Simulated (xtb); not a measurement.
# One shape, several levels: C3H4ClN (SMILES N=C/C=C\Cl)

Aim: a comparison of 3 runs (GFN-FF, GFN2-xTB, GFN1-xTB) of C3H4ClN. 

The results are computed with xtb 6.7.1.

3 further runs of the same task are left out: 3 set aside as unsound or not needed.

## Step 1: The system as given

C3H4ClN: 9 atoms, total charge 0, spin state singlet. SMILES: `N=C/C=C\Cl`. The shape is that of a GFN2-xTB optimisation. This is one conformer, not always the lowest.

Bond lengths: N1–C2 1.260 Å, C2–C3 1.455 Å, C3–C4 1.333 Å, C4–Cl5 1.710 Å, N1–H6 1.021 Å, C2–H7 1.085 Å, C3–H8 1.083 Å, C4–H9 1.080 Å. Angles: N1–C2–C3 127.0°, C2–C3–C4 125.3°, C3–C4–Cl5 124.2°, N1–C2–H7 116.4°, C3–C2–H7 116.5°, C2–N1–H6 114.7°, C2–C3–H8 116.7°, C4–C3–H8 118.0°, C3–C4–H9 122.5°, Cl5–C4–H9 113.3°.

## Step 2: Energy and gradient at GFN-FF (run 1)

xtb.inp reads:

```
$chrg 0
$spin 0
$end
```

coord reads:

```
$coord
      0.443367543360      2.183087208213      3.380172016379  n
      0.729547667673      0.494390148725      1.726491581981  c
     -0.636573142341      0.251957184196     -0.647703629215  c
     -0.272460712649     -1.561102751553     -2.357660107606  c
      1.888327727294     -3.944500928976     -2.047083619023  cl
     -0.902230840941      3.500812132175      2.962863796278  h
      2.146313137827     -0.936491575581      2.117834965129  h
     -2.059291249788      1.670725764043     -1.038064354779  h
     -1.337019027695     -1.658896078503     -4.096831751882  h
$end
```

Launch:

```console
xtb coord -I xtb.inp --grad --gff > out.txt
```

What it wrote:

```text
* xtb version 6.7.1
[...]
         ::                     SUMMARY                     ::
         :::::::::::::::::::::::::::::::::::::::::::::::::::::
         :: total energy              -1.517991056146 Eh    ::
         :: gradient norm              0.062566409912 Eh/a0 ::
         ::.................................................::
         :: bond energy               -1.569764229962 Eh    ::
         :: angle energy               0.003504378987 Eh    ::
         :: torsion energy             0.000000318317 Eh    ::
         :: repulsion energy           0.081083206055 Eh    ::
         :: electrostat energy        -0.028844387015 Eh    ::
         :: dispersion energy         -0.004087869287 Eh    ::
         :: HB energy                 -0.000507408546 Eh    ::
         :: XB energy                  0.000000000000 Eh    ::
         :: bonded atm energy          0.000624935305 Eh    ::
         :: external energy            0.000000000000 Eh    ::
         :: add. restraining           0.000000000000 Eh    ::
         :: total charge               0.000000000000 e     ::
[...]
molecular dipole:
                 x           y           z       tot (Debye)
 q only:       -0.561       0.328      -0.443       1.999
           -------------------------------------------------
          | TOTAL ENERGY               -1.517991056146 Eh   |
          | GRADIENT NORM               0.062566409912 Eh/α |
           -------------------------------------------------
########################################################################
[WARNING] Runtime exception occurred
-1- gfnff_setup: Could not read topology file.
########################################################################
[...]
```

Standard error:

```text
normal termination of xtb
```

Wall time 0.026 s (1 thread of Intel Xeon Platinum 8488C (Sapphire Rapids), shared host).

## Step 3: Energy and gradient at GFN2-xTB (run 2)

input.xyz reads:

```xyz
9

N      0.23462     1.15524     1.78871
C      0.38606     0.26162     0.91362
C     -0.33686     0.13333    -0.34275
C     -0.14418    -0.82610    -1.24762
Cl     0.99926    -2.08734    -1.08327
H     -0.47744     1.85255     1.56788
H      1.13578    -0.49557     1.12071
H     -1.08973     0.88411    -0.54932
H     -0.70752    -0.87785    -2.16795
```

Launch:

```console
xtb input.xyz --grad --json > input.out
```

What it wrote, cut to the lines that bear on the results:

```text
* xtb version 6.7.1
[...]
          :  # basis functions                  30          :
[...]
          :  # electrons                        28          :
[...]
          :  Hamiltonian                  GFN2-xTB          :
[...]
          :  net charge                          0          :
          :  unpaired electrons                  0          :
[...]
   *** convergence criteria satisfied after 12 iterations ***
[...]
         ::                     SUMMARY                     ::
         :::::::::::::::::::::::::::::::::::::::::::::::::::::
         :: total energy             -15.869528673446 Eh    ::
         :: gradient norm              0.000677664883 Eh/a0 ::
         :: HOMO-LUMO gap              2.527533634100 eV    ::
         ::.................................................::
         :: SCC energy               -16.062040914263 Eh    ::
         :: -> isotropic ES            0.012720233320 Eh    ::
         :: -> anisotropic ES          0.000597924523 Eh    ::
         :: -> anisotropic XC          0.014813029408 Eh    ::
         :: -> dispersion             -0.005238506015 Eh    ::
         :: repulsion energy           0.192512240817 Eh    ::
         :: add. restraining           0.000000000000 Eh    ::
         :: total charge              -0.000000000000 e     ::
         :::::::::::::::::::::::::::::::::::::::::::::::::::::
[...]
        14        2.0000           -0.3840721             -10.4511 (HOMO)
        15                         -0.2911869              -7.9236 (LUMO)
[...]
molecular dipole:
                 x           y           z       tot (Debye)
 q only:       -0.516       0.236      -0.487
   full:       -0.630       0.044      -0.901       2.796
molecular quadrupole (traceless):
[...]
          | TOTAL ENERGY              -15.869528673446 Eh   |
          | GRADIENT NORM               0.000677664883 Eh/α |
          | HOMO-LUMO GAP               2.527533634100 eV   |
           -------------------------------------------------
[...]
```

Standard error:

```text
normal termination of xtb
```

It took 0.039 s on 1 thread of Intel Xeon Platinum 8488C (Sapphire Rapids), shared host.

## Step 4: Energy and forces at GFN1-xTB (run 3)

detailed.inp reads:

```
$chrg 0
$spin 0
$end
```

coord is that of step 2.

Launch:

```console
xtb coord --grad --input detailed.inp --json --gfn 1 -P 1 > xtb.out
```

What it wrote:

```text
* xtb version 6.7.1
[...]
          :  # basis functions                  34          :
[...]
          :  # electrons                        28          :
[...]
          :  Hamiltonian                  GFN1-xTB          :
[...]
          :  net charge                          0          :
          :  unpaired electrons                  0          :
[...]
   *** convergence criteria satisfied after 10 iterations ***
[...]
         ::                     SUMMARY                     ::
         :::::::::::::::::::::::::::::::::::::::::::::::::::::
         :: total energy             -15.887423232137 Eh    ::
         :: gradient norm              0.017180925073 Eh/a0 ::
         :: HOMO-LUMO gap              3.210851947265 eV    ::
         ::.................................................::
         :: SCC energy               -16.073510356636 Eh    ::
         :: -> electrostatic           0.018832288213 Eh    ::
         :: repulsion energy           0.189239170133 Eh    ::
         :: dispersion energy         -0.003152045634 Eh    ::
         :: halogen bond corr.         0.000000000000 Eh    ::
         :: add. restraining           0.000000000000 Eh    ::
         :: total charge              -0.000000000000 e     ::
         :::::::::::::::::::::::::::::::::::::::::::::::::::::
[...]
        14        2.0000           -0.4254207             -11.5763 (HOMO)
        15                         -0.3074240              -8.3654 (LUMO)
[...]
     #   Z sym  total        # sym  WBO       # sym  WBO       # sym  WBO
 ---------------------------------------------------------------------------
     1   7 n    3.021 --     2 c    1.875     6 h    0.956     4 c    0.116
     2   6 c    3.968 --     1 n    1.875     3 c    1.098     7 h    0.968
     3   6 c    3.991 --     4 c    1.814     2 c    1.098     8 h    0.961
     4   6 c    3.947 --     3 c    1.814     5 cl   1.030     9 h    0.978
                             1 n    0.116
     5  17 cl   1.188 --     4 c    1.030
     6   1 h    0.979 --     1 n    0.956
     7   1 h    1.026 --     2 c    0.968
     8   1 h    1.001 --     3 c    0.961
     9   1 h    1.011 --     4 c    0.978
 ---------------------------------------------------------------------------
[...]
          | TOTAL ENERGY              -15.887423232137 Eh   |
          | GRADIENT NORM               0.017180925073 Eh/α |
          | HOMO-LUMO GAP               3.210851947265 eV   |
           -------------------------------------------------
[...]
```

Standard error:

```text
normal termination of xtb
```

It took 0.038 s on 1 thread of Intel Xeon Platinum 8488C (Sapphire Rapids), shared host.

## Step 5: Overview of the runs

```
run     level  energy (Eh)  dipole moment (D)  dispersion energy (kJ/mol)  largest force (eV/Å)  wall time
  1    GFN-FF    -1.517991               2.00                      -10.73                 1.968    0.026 s
  2  GFN2-xTB   -15.869529               2.80                      -13.75                 0.021    0.039 s
  3  GFN1-xTB   -15.887423               3.35                       -8.28                 0.546    0.038 s
```

## Step 6: Results

| quantity | value |
| --- | --- |
| run 3: total energy | -15.88742 Eh |
| run 3: dipole moment | 3.35 D |
| run 3: HOMO energy | -11.58 eV |
| run 3: LUMO energy | -8.37 eV |
| run 3: HOMO–LUMO gap | 3.21 eV |
| run 3: dispersion energy | -8.28 kJ/mol |
| run 3: largest force on an atom | 0.546 eV/Å |

In words: The dipole moment (its size) runs from 2.00 D (GFN-FF) to 3.35 D (GFN1-xTB). Force-field and semi-empirical energies have zeros of their own, so their totals don't compare. All runs together took 0.1 s, the longest 0.039 s.
